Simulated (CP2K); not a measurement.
# C2H7Si (SMILES C[SiH]C) at 4 levels

Aim: a comparison of 4 runs (UB3LYP/6-31G*, PM3, GFN2-xTB, GFN1-xTB) of C2H7Si. 

The results are computed with CP2K 2026.2.

1 further run of the same task is left out (set aside as unsound or not needed). Runs told in other sessions of the task aren't counted.

### 1 Starting point

C2H7Si has 10 atoms, charge 0, and is taken as a doublet. As SMILES, `C[SiH]C`. The C3–H9 distance was set to 1.638 Å, away from the relaxed value. At this shape a bond of the SMILES string is far longer than usual.

Bond lengths: C1–Si2 1.877 Å, Si2–C3 1.877 Å, C1–H4 1.095 Å, C1–H5 1.092 Å, C1–H6 1.092 Å, Si2–H7 1.495 Å, C3–H8 1.092 Å, C3–H10 1.095 Å. Some angles: C1–Si2–C3 111.8°, C1–Si2–H7 110.2°, C3–Si2–H7 110.2°, Si2–C1–H4 110.5°, Si2–C1–H5 111.1°, Si2–C1–H6 111.0°, Si2–C3–H8 111.0°, Si2–C3–H10 110.5°, H4–C1–H5 108.0°, H4–C1–H6 108.0°. A long bond or contact: C3–H9 1.638 Å.

### 2 A single-point energy at UB3LYP/6-31G(d) (spherical functions) (run 1)

File calc.inp:

```
&GLOBAL
 PROJECT_NAME calc
 RUN_TYPE ENERGY
 PRINT_LEVEL MEDIUM
&END GLOBAL

&FORCE_EVAL
 METHOD QUICKSTEP
 &DFT
  BASIS_SET_FILE_NAME ./6_31gs.basis
  POTENTIAL_FILE_NAME POTENTIAL
  CHARGE 0
  MULTIPLICITY 2
  LSD T
  &QS
   METHOD GAPW
   EPS_DEFAULT 1.0E-10
  &END QS
  &MGRID
   CUTOFF 280
   REL_CUTOFF 50
   NGRIDS 4
  &END MGRID
  &POISSON
   PERIODIC NONE
   POISSON_SOLVER MULTIPOLE
  &END POISSON
  &SCF
   SCF_GUESS ATOMIC
   EPS_SCF 1.0E-07
   MAX_SCF 60
   ADDED_MOS 3
   &DIAGONALIZATION
    ALGORITHM STANDARD
   &END DIAGONALIZATION
   &MIXING
    METHOD DIRECT_P_MIXING
    ALPHA 0.4
   &END MIXING
  &END SCF
  &XC
   &XC_FUNCTIONAL
    &HYB_GGA_XC_B3LYP
    &END HYB_GGA_XC_B3LYP
   &END XC_FUNCTIONAL
   &HF
    FRACTION 0.2
    &SCREENING
     EPS_SCHWARZ 1.0E-10
     SCREEN_ON_INITIAL_P F
    &END SCREENING
    &INTERACTION_POTENTIAL
     POTENTIAL_TYPE COULOMB
    &END INTERACTION_POTENTIAL
    &MEMORY
     MAX_MEMORY 1050
    &END MEMORY
   &END HF
  &END XC
  &PRINT
   &MOMENTS
    PERIODIC F
    REFERENCE COM
    MAX_MOMENT 1
   &END MOMENTS
   &MO ON
    ENERGIES T
    OCCUPATION_NUMBERS T
    NDIGITS 6
    &EACH
     QS_SCF 0
    &END EACH
    ADD_LAST NUMERIC
   &END MO
   &LOWDIN ON
   &END LOWDIN
   &HIRSHFELD OFF
   &END HIRSHFELD
  &END PRINT
 &END DFT
 &SUBSYS
  &CELL
   ABC [angstrom] 11.1 10.4 10.4
   PERIODIC NONE
  &END CELL
  &COORD
   C     -1.546863     0.739650    -1.133107
   Si     0.097937     0.687050    -0.230607
   C      0.263437    -0.852650     0.829893
   H     -1.655263    -0.133050    -1.785907
   H     -1.626963     1.635950    -1.751407
   H     -2.380663     0.738550    -0.427307
   H      1.225537     0.762650    -1.209107
   H     -0.525063    -0.894350     1.584893
   H      1.708100    -0.884600     1.600600
   H      0.188737    -1.754350     0.212693
  &END COORD
  &TOPOLOGY
   &CENTER_COORDINATES
   &END CENTER_COORDINATES
  &END TOPOLOGY
  &KIND C
   BASIS_SET 6-31Gs
   POTENTIAL ALL
   LEBEDEV_GRID 194
   RADIAL_GRID 100
  &END KIND
  &KIND Si
   BASIS_SET 6-31Gs
   POTENTIAL ALL
   LEBEDEV_GRID 194
   RADIAL_GRID 100
  &END KIND
  &KIND H
   BASIS_SET 6-31Gs
   POTENTIAL ALL
   LEBEDEV_GRID 194
   RADIAL_GRID 100
  &END KIND
 &END SUBSYS
&END FORCE_EVAL
```

Launch:

```
OMP_NUM_THREADS=1 cp2k.psmp -i calc.inp -o calc.out
```

The log of the run:

```text
CP2K| version string:                                       CP2K version 2026.2
[...]
 GLOBAL| Method name                                                        CP2K
[...]
 GLOBAL| Run type                                                         ENERGY
[...]
 DFT| Spin unrestricted (spin-polarized) Kohn-Sham calculation               UKS
 DFT| Multiplicity                                                             2
[...]
 DFT| Charge                                                                   0
[...]
 FUNCTIONAL| HYB_GGA_XC_B3LYP:
[...]
 QS| Method:                                                                GAPW
[...]
 QS| Density cutoff [a.u.]:                                                140.0
[...]
 QS| Relative density cutoff [a.u.]:                                        25.0
[...]
                             - Atoms:                                         10
[...]
                             - Spherical basis functions:                     60
[...]
 Number of electrons:                                                         17
[...]
     1 P_Mix/Diag. 0.40E+00    5.0     0.23698266      -369.9893236159 -3.70E+02
[...]
    26 DIIS/Diag.  0.16E-06    2.9     0.00000004      -369.8072508517  0.00E+00
  *** SCF run converged in    26 steps ***
[...]
  Overlap energy of the core charge distribution:               0.00000405542305
  Self energy of the core charge distribution:               -193.75921819491572
  Core Hamiltonian energy:                                   -173.16859979874340
  Hartree energy:                                              62.07202600350794
  Exchange-correlation energy:                                 -9.73027841336716
  Hartree-Fock Exchange energy:                                -6.61627615676874
[...]
  Ideal and single determinant S**2 :                    0.750000       0.751192
[...]
                     Mulliken Population Analysis
 #  Atom  Element  Kind  Atomic population (alpha,beta) Net charge  Spin moment
       1     C        1         3.334554     3.326811    -0.661365     0.007743
       2     Si       2         7.273872     6.350608     0.375520     0.923265
       3     C        1         3.273923     3.269068    -0.542991     0.004855
       4     H        3         0.427447     0.400891     0.171662     0.026556
       5     H        3         0.410713     0.412078     0.177209    -0.001365
       6     H        3         0.415104     0.416082     0.168814    -0.000979
       7     H        3         0.545712     0.531036    -0.076747     0.014676
       8     H        3         0.413337     0.414041     0.172621    -0.000704
       9     H        3         0.482152     0.480474     0.037375     0.001678
      10     H        3         0.423187     0.398911     0.177902     0.024276
 # Total charge and spin       17.000000    16.000000     0.000000     1.000000
[...]
  Dipole moment [Debye]
    X= -0.1127900E+01 Y= -0.5873098E+00 Z= -0.2721858E+00  Total=      1.3004525
 ENERGY| Total FORCE_EVAL ( QS ) energy [hartree]           -369.807250851733215
[...]
```

It took 80 s on 1 thread of Arm Neoverse V1, shared host; peak memory 0.83 GiB.

### 3 The energy at PM3 (run 2)

File calc.inp:

```
&force_eval
  method QS
  &dft
    multiplicity 2
    uks T
    &qs
      method PM3
      eps_default 1.0E-10
      &se
        &coulomb
          cutoff [angstrom] 50
          rc_range [angstrom] 0
        &end
        &exchange
          cutoff [angstrom] 50
          rc_range [angstrom] 0
        &end
      &end
    &end
    &poisson
      periodic NONE
      poisson_solver ANALYTIC
    &end
    &scf
      scf_guess ATOMIC
      eps_scf 1.0E-06
      max_scf 150
      &diagonalization
        algorithm STANDARD
      &end
      &mixing
        method DIRECT_P_MIXING
        alpha 0.4
      &end
    &end
    ! extra output
    &print
      &moments
        periodic F
        reference COM
        max_moment 1
      &end
      &mo ON
        energies T
        occupation_numbers T
        ndigits 6
        &each
          qs_scf 0
        &end
        add_last NUMERIC
      &end
      &hirshfeld OFF
      &end
    &end
  &end
  ! structure
  &subsys
    &cell
      abc 12.1 11.4 11.4
      periodic NONE
    &end
    &coord
      UNIT bohr
      C     -2.9231474     1.3977359    -2.1412619
      Si     0.1850741     1.2983363    -0.4357841
      C      0.4978238    -1.6112750     1.5682705
      H     -3.1279937    -0.2514281    -3.3748751
      H     -3.0745145     3.0914975    -3.3096796
      H     -4.4988011     1.3956572    -0.8074932
      H      2.3159293     1.4411996    -2.2848811
      H     -0.9922253    -1.6900766     2.9950137
      H      3.2278412    -1.6716517     3.0246956
      H      0.3566612    -3.3152410     0.4019315
    &end
    &topology
      &center_coordinates
      &end
    &end
  &end
&end
&global
  project_name calc
  run_type ENERGY
  print_level MEDIUM
&end
```

Launch:

```
OMP_NUM_THREADS=1 cp2k.psmp calc.inp > calc.out
```

The log of the run:

```text
CP2K| version string:                                       CP2K version 2026.2
[...]
 GLOBAL| Method name                                                        CP2K
[...]
 GLOBAL| Run type                                                         ENERGY
[...]
                             - Atoms:                                         10
[...]
                             - Spherical basis functions:                     19
[...]
 Number of electrons:                                                         10
[...]
     1 P_Mix/Diag. 0.40E+00    0.0     0.38831982       -10.3965878456 -1.04E+01
[...]
    29 DIIS/Diag.  0.22E-06    0.0     0.00000065       -15.2403489250 -3.71E-12
  *** SCF run converged in    29 steps ***
  Core-core repulsion energy [eV]:                            830.79556839979603
  Core Hamiltonian energy [eV]:                              -594.99325549661103
  Two-electron integral energy [eV]:                        -1301.02659521856526
  Electronic energy [eV]:                                   -1245.50655310589354
  Total energy [eV]:                                         -414.71098470609758
  Atomic reference energy [eV]:                               417.09800691929303
  Heat of formation [kcal/mol]:                                55.04604428448739
[...]
 SE_DIPOLE| Moment [Debye]          0.57334002       0.58905201       0.12452650
 SE_DIPOLE| Derivative [a.u.]       0.00000000       0.00000000       0.00000000
 ENERGY| Total FORCE_EVAL ( QS ) energy [hartree]            -15.240348925002479
[...]
```

Wall time 0.3 s (1 thread of Arm Neoverse V1, shared host).

Run 3 isn't shown in full; the table further down has it.

### 4 The energy at GFN1-xTB (run 4)

File job.inp:

```
&GLOBAL
 PROJECT job
 RUN_TYPE ENERGY
 PRINT_LEVEL MEDIUM
&END GLOBAL

&FORCE_EVAL
 METHOD Quickstep
 &DFT
  MULTIPLICITY 2
  SPIN_POLARIZED T
  # Quickstep
  &QS
   METHOD XTB
   EPS_DEFAULT 1.0E-10
   &XTB
    GFN_TYPE TBLITE
    &TBLITE
     METHOD GFN1
    &END TBLITE
    CHECK_ATOMIC_CHARGES F
   &END XTB
  &END QS
  # no periodic images
  &POISSON
   PERIODIC NONE
   POISSON_SOLVER ANALYTIC
  &END POISSON
  &SCF
   SCF_GUESS ATOMIC
   EPS_SCF 1.0E-07
   MAX_SCF 150
   ADDED_MOS 8
   &DIAGONALIZATION
    ALGORITHM STANDARD
   &END DIAGONALIZATION
   &MIXING
    METHOD DIRECT_P_MIXING
    ALPHA 0.4
   &END MIXING
   &SMEAR ON
    METHOD FERMI_DIRAC
    ELECTRONIC_TEMPERATURE [K] 300
    FIXED_MAGNETIC_MOMENT 1.0
   &END SMEAR
  &END SCF
  # extra output
  &PRINT
   &MOMENTS
    PERIODIC F
    REFERENCE COM
    MAX_MOMENT 1
   &END MOMENTS
   &MO ON
    ENERGIES T
    OCCUPATION_NUMBERS T
    NDIGITS 6
    &EACH
     QS_SCF 0
    &END EACH
    ADD_LAST NUMERIC
   &END MO
   &HIRSHFELD OFF
   &END HIRSHFELD
  &END PRINT
 &END DFT
 # structure
 &SUBSYS
  # vacuum box
  &CELL
   ABC 20.1 19.4 19.4
   PERIODIC NONE
  &END CELL
  &COORD
   UNIT bohr
   C     -2.9231474     1.3977359    -2.1412619
   Si     0.1850741     1.2983363    -0.4357841
   C      0.4978238    -1.6112750     1.5682705
   H     -3.1279937    -0.2514281    -3.3748751
   H     -3.0745145     3.0914975    -3.3096796
   H     -4.4988011     1.3956572    -0.8074932
   H      2.3159293     1.4411996    -2.2848811
   H     -0.9922253    -1.6900766     2.9950137
   H      3.2278412    -1.6716517     3.0246956
   H      0.3566612    -3.3152410     0.4019315
  &END COORD
  &TOPOLOGY
   &CENTER_COORDINATES
   &END CENTER_COORDINATES
  &END TOPOLOGY
 &END SUBSYS
&END FORCE_EVAL
```

Launch:

```
OMP_NUM_THREADS=1 cp2k.psmp -i job.inp > job.out 2>&1
```

The log of the run:

```text
CP2K| version string:                                       CP2K version 2026.2
[...]
 GLOBAL| Method name                                                        CP2K
[...]
 GLOBAL| Run type                                                         ENERGY
[...]
                             - Atoms:                                         10
[...]
                             - Spherical basis functions:                     31
[...]
 Number of electrons:                                                         10
[...]
  *** SCF run converged in    16 steps ***
[...]
  Fermi energy:                                                -0.30153885199076
[...]
 TB_DIPOLE| Moment [Debye]         -0.53139634      -0.13709417       0.23889503
 TB_DIPOLE| Derivative [a.u.]       0.00000000       0.00000000       0.00000000
[...]
 ENERGY| Total FORCE_EVAL ( QS ) energy [hartree]             -9.700934281568740
[...]
```

It took 0.3 s on 1 thread of Arm Neoverse V1, shared host.

### 5 The series

```csv
run,level,scheme,SCF convergence threshold,energy (Eh),dipole moment (D),HOMO energy (eV),LUMO energy (eV),wall time
1,UB3LYP/6-31G* (spherical functions),GAPW,1e-07,-369.807251,1.30,-5.15,-2.03,80 s
2,PM3,–,1e-06,-15.240349,0.83,-7.91,–,0.3 s
3,GFN2-xTB,–,1e-07,-9.437430,0.89,-7.78,-7.11,0.3 s
4,GFN1-xTB,–,1e-07,-9.700934,0.60,-8.70,-8.12,0.3 s
```

### 6 What came out

| quantity | value |
| --- | --- |
| run 4: total energy | -9.70093 Eh |
| run 4: dipole moment (from atomic charges alone) | 0.60 D |
| run 4: HOMO energy (highest over α and β) | -8.70 eV |
| run 4: LUMO energy (lowest over α and β) | -8.12 eV |
| run 4: dispersion energy | -7.92 kJ/mol |

**Reading.** The dipole moment (its size) runs from 0.60 D (GFN1-xTB) to 1.30 D (UB3LYP/6-31G*). The two ends differ in method and basis and Hamiltonian. Some of these are taken from atomic charges alone. Force-field and semi-empirical energies have zeros of their own, so their totals don't compare. All runs together took 80 s, the longest 80 s.
